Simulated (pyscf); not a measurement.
Optimised with ωB97X-D3(BJ)/def2-SVP in PySCF.

Question: For HF (SMILES F) + F–NbH(F)(F)–F (SMILES [F][NbH]([F])([F])[F]) → F–Nb(F)(F)(F)–F (SMILES [F][Nb]([F])([F])([F])[F]) + H₂ (SMILES [H][H]), a four-centre exchange (singlet surface; F–H, H–Nb broken, F–Nb, H–H formed), PBE/def2-TZVP gives ΔE‡ = -17.0 kJ/mol and ΔE = -151.2 kJ/mol (zero: the separated reactants). In which direction and how far do r²SCAN/def2-TZVP, M06-2X/def2-TZVP, ωB97M-D3(BJ)/def2-TZVP move these?

Answer: r²SCAN: ΔE‡ = -23.1 kJ/mol, ΔE = -162.1 kJ/mol; M06-2X: ΔE‡ = 9.8 kJ/mol, ΔE = -135.9 kJ/mol; ωB97M-D3(BJ): ΔE‡ = 7.2 kJ/mol, ΔE = -139.8 kJ/mol. PBE's barrier lies among them. Its reaction energy lies among theirs. On the reactant side the descent ends in an adduct with a F–Nb contact, 27.8 kJ/mol under the saddle at ωB97X-D3(BJ)/def2-TZVP. At PBE, r²SCAN the saddle lies under the separated reactants, which points to a path from their complex (located at ωB97X-D3(BJ) alone). What is counted as formed (F–Nb) is already present as a longer contact in the reactant adduct; forming that adduct is a step of its own. At the saddle there is also a short H–Nb contact that neither side keeps. One saddle was located; it need not be the lowest between these sides. Elements past Kr carry the def2 core potentials, without spin-orbit coupling.
